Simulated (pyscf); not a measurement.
O=NbH(F)–F + HF -> O=Nb(F)(F)–F + H₂ (four-centre exchange; singlet surface; H–Nb, F–H broken, F–Nb, H–H formed). Optimised with ωB97X-D3(BJ)/def2-SVP in PySCF. Energies in kcal/mol from the separated reactants.

```csv
level,barrier,reaction energy
ωB97X-D3(BJ)/def2-TZVP,-4.1,-40.0
PBE/def2-TZVP,-7.5,-40.9
r²SCAN/def2-TZVP,-8.6,-43.0
B3LYP-D3(BJ)/def2-TZVP,-3.9,-40.1
PBE0-D3(BJ)/def2-TZVP,?,-38.5
M06-2X/def2-TZVP,?,?
```

Q: Some entries are withheld; supply them.

A: 
- PBE0-D3(BJ)/def2-TZVP, barrier: -4.8
- M06-2X/def2-TZVP, barrier: -3.0
- M06-2X/def2-TZVP, reaction energy: -38.0

On the reactant side the descent ends in an adduct with a F–Nb contact, 7.4 kcal/mol under the separated species and 3.3 kcal/mol under the saddle at ωB97X-D3(BJ)/def2-TZVP. At all six levels the saddle geometry lies under the separated reactants, which points to a path from their complex (located at ωB97X-D3(BJ) alone). All rows are single points on the ωB97X-D3(BJ)/def2-SVP geometries; the other functionals' own saddles were not searched for and may differ. What is counted as formed (F–Nb) is already present as a longer contact in the reactant adduct; forming that adduct is a step of its own. At the saddle there is also a short H–Nb contact that neither side keeps. This is the saddle that the search found; another between the same sides may lie lower. Elements past Kr carry the def2 core potentials, without spin-orbit coupling.
